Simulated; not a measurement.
Dissociation curve of FLi, triplet (an excited spin state: the ground state is a singlet).

Calculation: CCSDT(Q) on UHF/cc-pVDZ, frozen core.

The batch members p0 to p7 hold the bond at 1.33, 1.44, 1.53, 1.62, 1.68, 1.77, 1.81, 1.86 Å.

Input:

Input:
```yaml
# input.yaml
basis:
  gaussian: { orbitals: cc-pvdz }
correlation:
  method: ccsdt_q
  electrons: outside_noble_gas
scf:
  omitted_lower_state_checks: [cluster_reference, increment]
batch:
  members: [p0.yaml, p1.yaml, p2.yaml, p3.yaml, p4.yaml, p5.yaml, p6.yaml, p7.yaml]

# p4.yaml, one of the 8 members of this batch
crystal:
  periodic: [false, false, false]
  atoms:
    - { symbol: F, position_ang: [0.0, 0.0, 0.0] }
    - { symbol: Li, position_ang: [0.0, 0.0, 1.68] }
total_charge: 0
magnetization:
  spin_polarized: true
  initial_magnetization: 2
```

Lines of the output on each member:

```
Member 0: Total energy: -2907.91566966 eV, -106.8639298038 hartree
Member 0: Checks for a lower state left out: cluster_reference, increment
Member 2: Total energy: -2909.65110850 eV, -106.9277060051 hartree
Member 2: Checks for a lower state left out: cluster_reference, increment
Member 1: Total energy: -2909.07740782 eV, -106.9066228939 hartree
Member 1: Checks for a lower state left out: cluster_reference, increment
Member 6: Total energy: -2910.39382090 eV, -106.9550001823 hartree
Member 6: Checks for a lower state left out: cluster_reference, increment
Member 3: Total energy: -2910.01394180 eV, -106.9410398827 hartree
Member 3: Checks for a lower state left out: cluster_reference, increment
Member 5: Total energy: -2910.34243370 eV, -106.9531117377 hartree
Member 5: Checks for a lower state left out: cluster_reference, increment
Member 7: Total energy: -2910.44406326 eV, -106.9568465549 hartree
Member 7: Checks for a lower state left out: cluster_reference, increment
Member 4: Total energy: -2910.17707294 eV, -106.9470348419 hartree
Member 4: Checks for a lower state left out: cluster_reference, increment
```
